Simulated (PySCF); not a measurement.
Spin-rotation constants: SMILES [H]/P=C(/C)CC, C$_{4}$H$_{9}$P

Cartesian coordinates in Å; atom numbers follow the order of the lines, from 1:
```xyz
14

C    -1.199   -1.101   -0.337
C    -0.818    0.170    0.428
C     0.504    0.699   -0.045
C     0.450    1.675   -1.176
P     1.993    0.220    0.572
H    -2.161   -1.474    0.006
H    -0.448   -1.873   -0.180
H    -1.265   -0.900   -1.404
H    -1.591    0.927    0.276
H    -0.774   -0.064    1.495
H    -0.091    2.574   -0.876
H    -0.079    1.244   -2.026
H     1.450    1.962   -1.497
H     1.486   -0.654    1.546
```

Theory: GIAO B3LYP/pcSseg-1 magnetisability, rotational g tensor and spin-rotation constants, non-relativistic, gas phase in PySCF 2.14.0. Geometry: GFN2-xTB, dihedral held. The dihedral C1–C2–C3–C4 is held at 90°.

(1) Give the nuclear spin-rotation constants along the inertial axes (H = +C I·J) beside the isotropic shieldings.

Answers

(1) Rotational constants 5.2320, 2.8540, 2.1055 GHz. A star marks the isotopologue with that one atom substituted, in its own axes.
```
atom  isotope  Caa (kHz)  Cbb (kHz)  Ccc (kHz)  mean (kHz)  σ (ppm)
  P5      31P     10.418      8.001      3.288       7.236    102.8
  H6       1H     -0.019     -0.275     -0.201      -0.165     30.4
  H7       1H     -0.427     -0.114     -0.168      -0.236     30.8
  H8       1H     -0.540     -0.116     -0.110      -0.255     30.4
  H9       1H     -0.349     -0.108     -0.158      -0.205     29.5
 H10       1H     -0.533     -0.041     -0.100      -0.225     28.7
 H11       1H     -0.577     -0.151     -0.045      -0.258     29.6
 H12       1H     -0.199     -0.266     -0.101      -0.189     29.3
 H13       1H      0.025     -0.239     -0.196      -0.137     29.0
 H14       1H     -0.382      0.134     -0.192      -0.146     25.9
  C1     13C*      0.759      0.487      0.318       0.521    158.7
  C2     13C*      0.915      0.580      0.429       0.641    134.2
  C3     13C*      2.727      2.099      0.472       1.766    -61.0
  C4     13C*      0.979      0.418      0.353       0.583    151.0
```
For the geometry as given, no vibrational averaging.

Run time: the PySCF run behind this (14 atoms in its input) took 14 s (wall time) on one thread of Arm Neoverse V1, with a peak memory of 0.71 GiB. The host was shared with other jobs.
